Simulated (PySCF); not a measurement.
Several species in one continuum solvent.

Level: PBE0/pcSseg-1 in PySCF, non-relativistic, each on one gas-phase PBE0-D3(BJ)/def2-SVP geometry that isn't relaxed in the solvent. The solvent is an IEF-PCM continuum (van der Waals radii × 1.2). Specific hydrogen bonds and non-electrostatic terms are outside this model. Spin–orbit coupling is left out although an atom past zinc is present.

Question: Order them by E(solvent) − E(gas) in benzene (ε = 2.271), most negative first (kcal/mol).
A. `[CH3:1][S:2][GeH2:3][CH:4]1[CH2:5][CH2:6]1` with C1–S2–Ge3–C4 -57°, S2–Ge3–C4–C5 91°
B. `N#P`
C. `[CH3:1][O:2][c:3]1[cH:4][p:5][c:6]([CH3:7])[o:8]1` with C1–O2–C3–C4 178°

Answer: B (-2.2), C (-1.9), A (-1.5).

| SMILES | charge | ΔE (kcal/mol) | polarisation term (kcal/mol) | HOMO shift (eV) | dipole gas (D) | dipole solvent (D) | atoms |
| --- | --- | --- | --- | --- | --- | --- | --- |
| N#P | 0 | -2.2 | -2.5 | +0.05 | 2.69 | 3.14 | 2 |
| COc1cpc(C)o1 | 0 | -1.9 | -2.0 | -0.03 | 2.85 | 3.25 | 15 |
| C[S][GeH2][CH]1CC1 | 0 | -1.5 | -1.6 | -0.05 | 2.24 | 2.59 | 16 |

The polarisation term is half the interaction of the solute with the induced surface charges.

Run times: 6 timed runs behind this (PBE0/pcSseg-1 NMR shielding; inputs of 2 to 16 atoms) took 1.1 to 63 s of wall time each (median 16 s), on one thread of various Arm Neoverse and Intel Xeon processors (where recorded). Some hosts were shared with other jobs, which can slow a run.
